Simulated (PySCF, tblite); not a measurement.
# C₂HClF₂: metal-cation adducts, NMR shifts, part 3 of 4

tblite 0.8.0 and PySCF 2.14.0. Atoms count from 0. Earlier steps stand in the parts before.

## 18. Optimising the geometry with GFN2-xTB

This step treats C₂HClF₂Li+, `FC(F)=CCl.[Li+]`.

Job settings and geometry (Å):

```
{"job": {"kind": "relax", "xc": "GFN2-xTB", "basis": "xTB"}, "charge": 1, "multiplicity": 1}
F     -0.552400     1.519000     0.564100
C     -0.578800     0.278800     0.195200
F     -1.729800    -0.282300     0.381800
C      0.481000    -0.384900    -0.267900
Cl     2.015900     0.328800    -0.442400
H      0.374700    -1.453600    -0.519900
Li    -0.838900     3.388900     1.056100
```

Log:

```text
step      E/eV     max force
  0    -507.30929    3.977
  1    -507.47211    2.546
  2    -507.51850    0.938
  3    -507.53211    0.478
  4    -507.54525    0.437
  5    -507.56331    0.585
  6    -507.57360    0.482
  7    -507.57947    0.256
  8    -507.58286    0.221
  9    -507.58515    0.256
 10    -507.58731    0.173
 11    -507.58832    0.114
 12    -507.58901    0.123
 13    -507.58966    0.143
 14    -507.59037    0.102
 15    -507.59101    0.096
 16    -507.59143    0.057
 17    -507.59165    0.045
 18    -507.59179    0.043
 19    -507.59198    0.047
 20    -507.59220    0.059
 21    -507.59234    0.042
 22    -507.59241    0.026
 23    -507.59246    0.027
 24    -507.59258    0.056
 25    -507.59285    0.110
 26    -507.59348    0.184
 27    -507.59483    0.282
 28    -507.59727    0.394
 29    -507.60137    0.484
 30    -507.61094    0.564
 31    -507.63251    0.634
 32    -507.67102    0.818
 33    -507.69502    0.971
 34    -507.72574    1.318
 35    -507.74787    1.343
 36    -507.78940    0.920
 37    -507.83636    0.490
 38    -507.84553    0.198
 39    -507.84892    0.157
 40    -507.85016    0.120
 41    -507.85138    0.119
 42    -507.85377    0.118
 43    -507.86092    0.180
 44    -507.86710    0.303
 45    -507.87367    0.341
 46    -507.87759    0.258
 47    -507.87951    0.191
 48    -507.88196    0.165
 49    -507.88351    0.141
 50    -507.88425    0.066
 51    -507.88452    0.029
 52    -507.88462    0.031
 53    -507.88470    0.034
 54    -507.88478    0.026
 55    -507.88486    0.018
 56    -507.88491    0.022
 57    -507.88496    0.027
 58    -507.88499    0.020
 59    -507.88501    0.009
```

The steps of the relaxation: (not every step is listed)

| step | energy from step 0 (eV) | largest force (eV/Å) |
| --- | --- | --- |
| 0 | 0.0000 | 3.9767 |
| 1 | -0.1628 | 2.5460 |
| 2 | -0.2092 | 0.9379 |
| 3 | -0.2228 | 0.4777 |
| 4 | -0.2360 | 0.4374 |
| 5 | -0.2540 | 0.5852 |
| 6 | -0.2643 | 0.4817 |
| 7 | -0.2702 | 0.2564 |
| 8 | -0.2736 | 0.2208 |
| 12 | -0.2797 | 0.1230 |
| 16 | -0.2821 | 0.0574 |
| 20 | -0.2829 | 0.0593 |
| 24 | -0.2833 | 0.0562 |
| 28 | -0.2880 | 0.3944 |
| 32 | -0.3617 | 0.8183 |
| 36 | -0.4801 | 0.9202 |
| 40 | -0.5409 | 0.1198 |
| 44 | -0.5578 | 0.3028 |
| 48 | -0.5727 | 0.1653 |
| 52 | -0.5753 | 0.0315 |
| 54 | -0.5755 | 0.0260 |
| 55 | -0.5756 | 0.0185 |
| 56 | -0.5756 | 0.0223 |
| 57 | -0.5757 | 0.0271 |
| 58 | -0.5757 | 0.0200 |
| 59 | -0.5757 | 0.0093 |

Close pairs (by a distance rule), those that changed most:

| bond | before (Å) | after (Å) | change (Å) |
| --- | --- | --- | --- |
| Cl4–Li6 | 4.445 | 2.334 | -2.111 |
| F0–Li6 | 1.955 | 1.835 | -0.120 |
| F0–C1 | 1.294 | 1.374 | +0.079 |
| C3–H5 | 1.103 | 1.082 | -0.021 |
| C1–C3 | 1.333 | 1.319 | -0.014 |
| C1–F2 | 1.294 | 1.291 | -0.003 |
| C3–Cl4 | 1.702 | 1.700 | -0.002 |

The end geometry stands in the next job.

## 19. Harmonic vibrations with GFN2-xTB

Job settings and geometry (Å):

```
{"job": {"kind": "ir", "xc": "GFN2-xTB", "basis": "xTB"}, "charge": 1, "multiplicity": 1}
F     -1.041825     1.482296     0.577364
C     -0.827206     0.175953     0.210941
F     -1.925162    -0.500793     0.275658
C      0.385517    -0.209279    -0.138000
Cl     1.636275     0.941955    -0.118740
H      0.634726    -1.218698    -0.438070
Li     0.309331     2.723303     0.597887
```

Log:

```text
mode    cm-1     km/mol
  1     122.0     67.08
  2     212.9      6.86
  3     228.5      7.20
  4     251.2     51.65
  5     323.5     98.10
  6     412.3     31.98
  7     480.0     24.86
  8     513.1      6.80
  9     760.8     43.66
 10     800.3      8.24
 11     855.2    139.73
 12    1116.4     14.87
 13    1175.4    188.01
 14    1754.6    169.57
 15    3051.0     67.60
ZPE 72.117  H(298)-E 91.631  G(298)-E -7.703 kJ/mol  S 333.17 J/(mol K)
```

Which atoms move in the most intense modes:

| cm⁻¹ | km/mol | atoms |
| --- | --- | --- |
| 122 | 67.1 | Li6 56 %, F0 31 % |
| 251 | 51.6 | Li6 79 %, Cl4 17 % |
| 324 | 98.1 | Li6 73 %, F2 17 % |
| 761 | 43.7 | H5 83 %, C3 16 % |
| 855 | 139.7 | F0 30 %, C3 23 %, C1 18 %, H5 17 % |
| 1175 | 188.0 | C1 56 %, F2 28 %, C3 13 % |
| 1755 | 169.6 | C1 61 %, C3 34 % |
| 3051 | 67.6 | H5 92 % |

## 20. Geometry optimisation at PBE0-D3(BJ)/def2-SVP

This step treats C2HClF2Li+, `FC(F)=CCl.[Li+]`.

Settings changed since step 19:

```diff
@@ -1,2 +1,2 @@
-{"job": {"kind": "ir", "xc": "GFN2-xTB", "basis": "xTB"}, "charge": 1, "multiplicity": 1}
+{"job": {"xc": "PBE0", "basis": "def2-SVP", "d3": "d3bj", "grid": 1, "kind": "geom"}, "charge": 1, "multiplicity": 1}
 F     -1.041825     1.482296     0.577364
```

Log:

```text
step   0  E = -743.17927792  max force = 0.025227
step   1  E = -743.17894196  max force = 0.007552
step   2  E = -743.18054144  max force = 0.007614
step   3  E = -743.18057413  max force = 0.006753
step   4  E = -743.18112302  max force = 0.001373
step   5  E = -743.18120260  max force = 0.001215
step   6  E = -743.18124161  max force = 0.001913
step   7  E = -743.18124274  max force = 0.001576
step   8  E = -743.18127520  max force = 0.000779
step   9  E = -743.18126404  max force = 0.000424
step  10  E = -743.18125945  max force = 0.000292
step  11  E = -743.18126167  max force = 0.000231
optimisation converged
```

It took 48 s on 1 thread of Arm Neoverse N1, shared host.

Relaxation path: (the energy doesn't fall at every step)

| step | energy from step 0 (eV) | largest force component (eV/Å) |
| --- | --- | --- |
| 0 | 0.0000 | 1.2972 |
| 1 | 0.0091 | 0.3883 |
| 2 | -0.0344 | 0.3915 |
| 3 | -0.0353 | 0.3473 |
| 4 | -0.0502 | 0.0706 |
| 5 | -0.0524 | 0.0625 |
| 6 | -0.0534 | 0.0984 |
| 7 | -0.0535 | 0.0810 |
| 8 | -0.0543 | 0.0401 |
| 9 | -0.0540 | 0.0218 |
| 10 | -0.0539 | 0.0150 |
| 11 | -0.0540 | 0.0119 |

Distances of close pairs at the start and the end, largest changes first:

| bond | before (Å) | after (Å) | change (Å) |
| --- | --- | --- | --- |
| Cl4–Li6 | 2.334 | 2.410 | +0.076 |
| F0–Li6 | 1.835 | 1.903 | +0.068 |
| C3–Cl4 | 1.700 | 1.731 | +0.031 |
| F0–C1 | 1.374 | 1.355 | -0.019 |
| C1–F2 | 1.291 | 1.277 | -0.015 |
| C3–H5 | 1.082 | 1.091 | +0.009 |
| C1–C3 | 1.319 | 1.326 | +0.007 |

The final coordinates are the input of the step that follows.

| at the end point | value |
| --- | --- |
| point group (found at 0.08 Å tolerance) | Cs |
| rotational constants (GHz, main isotopes) | 6.526, 2.289, 1.695 |

## 21. Harmonic vibrations (C₂HClF₂Li+): PBE0-D3(BJ)/def2-SVP

Job settings and geometry (Å):

```
{"job": {"xc": "PBE0", "basis": "def2-SVP", "d3": "d3bj", "grid": 2, "kind": "hessian"}, "charge": 1, "multiplicity": 1}
F     -1.216711     1.299040     0.555142
C     -0.706058     0.053056     0.404351
F     -1.537759    -0.834286     0.792325
C      0.512244    -0.116528    -0.091195
Cl     1.452074     1.261575    -0.552944
H      0.968480    -1.097300    -0.230963
Li    -0.228804     2.860648     0.099990
```

Log:

```text
coarse grid: 7664 points
cycle   1  E = -743.0362279801  dE =  1.102e+00  |g| = 6.220e-01  |ddm| = 2.798e+00
cycle   2  E = -742.9680415482  dE =  6.819e-02  |g| = 8.825e-01  |ddm| = 1.060e+00
cycle   3  E = -743.1100762403  dE = -1.420e-01  |g| = 4.653e-02  |ddm| = 6.546e-01
cycle   4  E = -743.1103805191  dE = -3.043e-04  |g| = 2.759e-02  |ddm| = 6.238e-02
cycle   5  E = -743.1105526620  dE = -1.721e-04  |g| = 8.546e-03  |ddm| = 3.124e-02
cycle   6  E = -743.1105680164  dE = -1.535e-05  |g| = 1.630e-03  |ddm| = 8.028e-03
cycle   7  E = -743.1105685294  dE = -5.130e-07  |g| = 5.607e-04  |ddm| = 1.814e-03
final grid: 73592 points
cycle   8  E = -743.1811000978  dE = -1.192e-04  |g| = 5.520e-03  |ddm| = 3.254e-02
cycle   9  E = -743.1810999217  dE =  1.760e-07  |g| = 5.327e-03  |ddm| = 8.216e-03
cycle  10  E = -743.1811051232  dE = -5.201e-06  |g| = 1.775e-03  |ddm| = 5.610e-03
cycle  11  E = -743.1811057486  dE = -6.255e-07  |g| = 3.207e-04  |ddm| = 1.648e-03
cycle  12  E = -743.1811057716  dE = -2.299e-08  |g| = 9.677e-05  |ddm| = 3.896e-04
cycle  13  E = -743.1811057737  dE = -2.078e-09  |g| = 2.855e-05  |ddm| = 1.103e-04
cycle  14  E = -743.1811057738  dE = -1.675e-10  |g| = 7.799e-06  |ddm| = 3.511e-05
cycle  15  E = -743.1811057739  dE = -1.546e-11  |g| = 9.984e-07  |ddm| = 9.720e-06
converged SCF energy = -743.1811057739

mode    cm-1
  1     118.3
  2     238.0
  3     251.5
  4     278.1
  5     362.9
  6     460.5
  7     593.3
  8     597.7
  9     781.8
 10     843.5
 11     951.6
 12    1221.4
 13    1363.3
 14    1858.1
 15    3277.8
ZPE 78.939  H(298)-E 97.476  G(298)-E -0.172 kJ/mol  S 327.51 J/(mol K)
```

It took 1.8 min on 1 thread of Arm Neoverse N1, shared host; peak memory 1.6 GiB.

Zero-point energy 78.94 kJ/mol (xTB gave 72.12).

## 22. Single point (C₂HClF₂Li+): wB97X-D3(BJ)/def2-TZVP

Geometry: PBE0-D3(BJ)/def2-SVP.

Settings changed since step 21:

```diff
@@ -1,2 +1,2 @@
-{"job": {"xc": "PBE0", "basis": "def2-SVP", "d3": "d3bj", "grid": 2, "kind": "hessian"}, "charge": 1, "multiplicity": 1}
+{"job": {"kind": "sp", "xc": "wB97X", "basis": "def2-TZVP", "d3": "d3bj", "grid": 2}, "charge": 1, "multiplicity": 1}
 F     -1.216711     1.299040     0.555142
```

Log:

```text
coarse grid: 7664 points
cycle   1  E = -744.0644643188  dE =  1.274e+00  |g| = 7.478e-01  |ddm| = 2.190e+00
cycle   2  E = -744.0837979786  dE = -1.933e-02  |g| = 7.786e-01  |ddm| = 7.850e-01
cycle   3  E = -744.1780346346  dE = -9.424e-02  |g| = 7.171e-02  |ddm| = 3.304e-01
cycle   4  E = -744.1788395847  dE = -8.050e-04  |g| = 2.586e-02  |ddm| = 5.940e-02
cycle   5  E = -744.1789925487  dE = -1.530e-04  |g| = 7.834e-03  |ddm| = 2.881e-02
cycle   6  E = -744.1790074264  dE = -1.488e-05  |g| = 2.349e-03  |ddm| = 8.420e-03
cycle   7  E = -744.1790095301  dE = -2.104e-06  |g| = 1.080e-03  |ddm| = 3.795e-03
final grid: 73592 points
cycle   8  E = -744.1710188343  dE = -1.923e-04  |g| = 8.743e-03  |ddm| = 4.312e-02
cycle   9  E = -744.1710206667  dE = -1.832e-06  |g| = 7.376e-03  |ddm| = 6.479e-03
cycle  10  E = -744.1710274369  dE = -6.770e-06  |g| = 1.161e-03  |ddm| = 3.162e-03
cycle  11  E = -744.1710276533  dE = -2.163e-07  |g| = 2.095e-04  |ddm| = 7.251e-04
cycle  12  E = -744.1710276664  dE = -1.312e-08  |g| = 7.375e-05  |ddm| = 2.705e-04
cycle  13  E = -744.1710276682  dE = -1.805e-09  |g| = 3.601e-05  |ddm| = 9.869e-05
converged SCF energy = -744.1710276682
```

Run time: 12 s. Hardware: 1 thread of Arm Neoverse N1, shared host.

## 23. Geometry optimisation with GFN2-xTB

This step treats C2HClF2Rb+, `FC(F)=CCl.[Rb+]`.

Job settings and geometry (Å):

```
{"job": {"kind": "relax", "xc": "GFN2-xTB", "basis": "xTB"}, "charge": 1, "multiplicity": 1}
F     -0.552400     1.519000     0.564100
C     -0.578800     0.278800     0.195200
F     -1.729800    -0.282300     0.381800
C      0.481000    -0.384900    -0.267900
Cl     2.015900     0.328800    -0.442400
H      0.374700    -1.453600    -0.519900
Rb    -0.973500     4.312900     1.303600
```

Log:

```text
step      E/eV     max force
  0    -506.32851    3.284
  1    -506.42112    2.225
  2    -506.45468    0.650
  3    -506.46249    0.329
  4    -506.47082    0.329
  5    -506.48531    0.526
  6    -506.49690    0.505
  7    -506.50926    0.377
  8    -506.52501    0.480
  9    -506.54805    0.951
 10    -506.57613    1.054
 11    -506.59771    0.635
 12    -506.61378    0.359
 13    -506.62154    0.381
 14    -506.63321    0.510
 15    -506.63897    0.315
 16    -506.64234    0.157
 17    -506.64429    0.182
 18    -506.64734    0.353
 19    -506.65418    0.526
 20    -506.67517    0.802
 21    -506.71807    1.296
 22    -506.68417    2.588
 23    -506.68581    1.749
 24    -506.66586    2.038
 25    -506.77867    1.091
 26    -506.85409    1.404
 27    -506.91958    1.384
 28    -506.95559    0.876
 29    -506.98027    0.579
 30    -506.99814    0.317
 31    -507.00263    0.187
 32    -507.00567    0.143
 33    -507.00688    0.115
 34    -507.00784    0.090
 35    -507.00844    0.057
 36    -507.00897    0.056
 37    -507.00938    0.064
 38    -507.00979    0.069
 39    -507.01016    0.054
 40    -507.01040    0.042
 41    -507.01053    0.044
 42    -507.01062    0.036
 43    -507.01069    0.018
 44    -507.01074    0.020
 45    -507.01076    0.020
 46    -507.01077    0.013
 47    -507.01078    0.006
```

Along the way: (not every step is listed)

| step | energy from step 0 (eV) | largest force (eV/Å) |
| --- | --- | --- |
| 0 | 0.0000 | 3.2842 |
| 1 | -0.0926 | 2.2250 |
| 2 | -0.1262 | 0.6503 |
| 3 | -0.1340 | 0.3288 |
| 4 | -0.1423 | 0.3288 |
| 5 | -0.1568 | 0.5262 |
| 6 | -0.1684 | 0.5052 |
| 7 | -0.1807 | 0.3770 |
| 8 | -0.1965 | 0.4798 |
| 11 | -0.2692 | 0.6351 |
| 14 | -0.3047 | 0.5096 |
| 17 | -0.3158 | 0.1818 |
| 20 | -0.3467 | 0.8020 |
| 23 | -0.3573 | 1.7486 |
| 26 | -0.5256 | 1.4037 |
| 29 | -0.6518 | 0.5787 |
| 32 | -0.6772 | 0.1434 |
| 35 | -0.6799 | 0.0567 |
| 38 | -0.6813 | 0.0688 |
| 41 | -0.6820 | 0.0441 |
| 42 | -0.6821 | 0.0358 |
| 43 | -0.6822 | 0.0184 |
| 44 | -0.6822 | 0.0201 |
| 45 | -0.6823 | 0.0203 |
| 46 | -0.6823 | 0.0135 |
| 47 | -0.6823 | 0.0062 |

Close pairs (by a distance rule), those that changed most:

| bond | before (Å) | after (Å) | change (Å) |
| --- | --- | --- | --- |
| Cl4–Rb6 | 5.278 | 3.075 | -2.203 |
| C1–Rb6 | 4.202 | 3.579 | -0.624 |
| F0–Rb6 | 2.921 | 2.528 | -0.393 |
| F0–C1 | 1.294 | 1.361 | +0.066 |
| C3–H5 | 1.103 | 1.081 | -0.022 |
| C1–C3 | 1.333 | 1.321 | -0.012 |
| C1–F2 | 1.294 | 1.301 | +0.007 |
| C3–Cl4 | 1.702 | 1.701 | -0.001 |

The final coordinates are the input of the step that follows.

## 24. Infrared spectrum with GFN2-xTB

Job settings and geometry (Å):

```
{"job": {"kind": "ir", "xc": "GFN2-xTB", "basis": "xTB"}, "charge": 1, "multiplicity": 1}
F     -1.152476     1.418895     0.685251
C     -0.819811     0.171854     0.254813
F     -1.854910    -0.612916     0.325469
C      0.394640    -0.133355    -0.166439
Cl     1.626500     1.038739    -0.192319
H      0.658825    -1.125047    -0.507521
Rb     0.184289     3.560562     0.815325
```

Log:

```text
mode    cm-1     km/mol
  1      47.6      6.24
  2      75.6      3.65
  3      77.4      1.13
  4     183.5      3.94
  5     227.5      3.89
  6     395.2      8.91
  7     473.3     23.11
  8     506.3      4.26
  9     755.4     40.51
 10     799.0      4.76
 11     882.8    119.58
 12    1130.3     39.81
 13    1180.0    185.02
 14    1739.5    156.58
 15    3057.5     52.52
ZPE 68.970  H(298)-E 90.847  G(298)-E -19.781 kJ/mol  S 371.05 J/(mol K)
```

Which atoms move in the most intense modes:

| cm⁻¹ | km/mol | atoms |
| --- | --- | --- |
| 395 | 8.9 | F2 41 %, Cl4 27 %, F0 21 % |
| 473 | 23.1 | C1 77 %, C3 11 % |
| 755 | 40.5 | H5 83 %, C3 16 % |
| 883 | 119.6 | F0 30 %, C3 25 %, H5 17 %, C1 15 % |
| 1130 | 39.8 | H5 70 %, C3 16 % |
| 1180 | 185.0 | C1 63 %, F2 21 % |
| 1740 | 156.6 | C1 60 %, C3 36 % |
| 3058 | 52.5 | H5 92 % |

## 25. Relaxing the molecule at PBE0-D3(BJ)/def2-SVP

This step treats C2HClF2Rb+, `FC(F)=CCl.[Rb+]`.

Settings changed since step 24:

```diff
@@ -1,2 +1,2 @@
-{"job": {"kind": "ir", "xc": "GFN2-xTB", "basis": "xTB"}, "charge": 1, "multiplicity": 1}
+{"job": {"xc": "PBE0", "basis": "def2-SVP", "d3": "d3bj", "grid": 1, "kind": "geom"}, "charge": 1, "multiplicity": 1}
 F     -1.152476     1.418895     0.685251
```

Log:

```text
step   0  E = -759.81856151  max force = 0.026897
step   1  E = -759.82551967  max force = 0.004902
step   2  E = -759.82556043  max force = 0.005024
step   3  E = -759.82578515  max force = 0.002101
step   4  E = -759.82588080  max force = 0.001609
step   5  E = -759.82592873  max force = 0.000550
step   6  E = -759.82593549  max force = 0.000234
optimisation converged
```

Run time: 53 s. Hardware: 1 thread of Arm Neoverse N1, shared host.

The steps of the relaxation:

| step | energy from step 0 (eV) | largest force component (eV/Å) |
| --- | --- | --- |
| 0 | 0.0000 | 1.3831 |
| 1 | -0.1893 | 0.2521 |
| 2 | -0.1905 | 0.2583 |
| 3 | -0.1966 | 0.1080 |
| 4 | -0.1992 | 0.0827 |
| 5 | -0.2005 | 0.0283 |
| 6 | -0.2007 | 0.0120 |

Close pairs (by a distance rule), those that changed most:

| bond | before (Å) | after (Å) | change (Å) |
| --- | --- | --- | --- |
| F0–Rb6 | 2.528 | 2.896 | +0.368 |
| C1–Rb6 | 3.579 | 3.933 | +0.354 |
| Cl4–Rb6 | 3.075 | 3.385 | +0.310 |
| F0–C1 | 1.361 | 1.330 | -0.031 |
| C3–Cl4 | 1.701 | 1.723 | +0.022 |
| C1–F2 | 1.301 | 1.291 | -0.010 |
| C3–H5 | 1.081 | 1.090 | +0.008 |
| C1–C3 | 1.321 | 1.328 | +0.007 |

The next job starts from the end point, and lists it.

| at the end point | value |
| --- | --- |
| point group (found at 0.08 Å tolerance) | C1 |
| rotational constants (GHz, main isotopes) | 2.576, 0.807, 0.615 |

## 26. Harmonic vibrations (C2HClF2Rb+): PBE0-D3(BJ)/def2-SVP

Job settings and geometry (Å):

```
{"job": {"xc": "PBE0", "basis": "def2-SVP", "d3": "d3bj", "grid": 2, "kind": "hessian"}, "charge": 1, "multiplicity": 1}
F     -1.158055     1.340373     0.728945
C     -0.838821     0.138113     0.258966
F     -1.848330    -0.664898     0.299808
C      0.372016    -0.169207    -0.190855
Cl     1.657084     0.978013    -0.196772
H      0.599369    -1.164811    -0.571540
Rb     0.256241     3.862833     0.886254
```

Log:

```text
coarse grid: 37840 points
cycle   1  E = -759.7389863162  dE = -1.817e+00  |g| = 6.593e-01  |ddm| = 3.024e+00
cycle   2  E = -759.6824825114  dE =  5.650e-02  |g| = 8.888e-01  |ddm| = 1.244e+00
cycle   3  E = -759.8249260007  dE = -1.424e-01  |g| = 6.534e-02  |ddm| = 7.048e-01
cycle   4  E = -759.8258400495  dE = -9.140e-04  |g| = 1.896e-02  |ddm| = 9.073e-02
cycle   5  E = -759.8258954980  dE = -5.545e-05  |g| = 1.290e-02  |ddm| = 3.294e-02
cycle   6  E = -759.8259349407  dE = -3.944e-05  |g| = 1.503e-03  |ddm| = 1.216e-02
cycle   7  E = -759.8259354811  dE = -5.404e-07  |g| = 1.787e-04  |ddm| = 1.983e-03
final grid: 76792 points
cycle   8  E = -759.8256621610  dE = -2.089e-06  |g| = 3.120e-04  |ddm| = 2.655e-03
cycle   9  E = -759.8256621594  dE =  1.597e-09  |g| = 3.228e-04  |ddm| = 6.298e-04
cycle  10  E = -759.8256621825  dE = -2.309e-08  |g| = 9.302e-05  |ddm| = 3.884e-04
cycle  11  E = -759.8256621841  dE = -1.632e-09  |g| = 3.680e-05  |ddm| = 1.061e-04
cycle  12  E = -759.8256621844  dE = -3.279e-10  |g| = 7.308e-06  |ddm| = 4.730e-05
cycle  13  E = -759.8256621845  dE = -1.410e-11  |g| = 2.023e-06  |ddm| = 8.790e-06
converged SCF energy = -759.8256621845

mode    cm-1
  1      40.4
  2      76.2
  3      88.8
  4     212.5
  5     238.9
  6     445.6
  7     589.9
  8     608.8
  9     785.2
 10     852.7
 11     989.1
 12    1231.7
 13    1384.9
 14    1843.2
 15    3278.4
ZPE 75.761  H(298)-E 96.794  G(298)-E -12.900 kJ/mol  S 367.91 J/(mol K)
```

It took 3 min on 1 thread of Arm Neoverse N1, shared host; peak memory 1.8 GiB.

Zero-point energy 75.76 kJ/mol (xTB gave 68.97).

(Continued in part 4 of 4.)
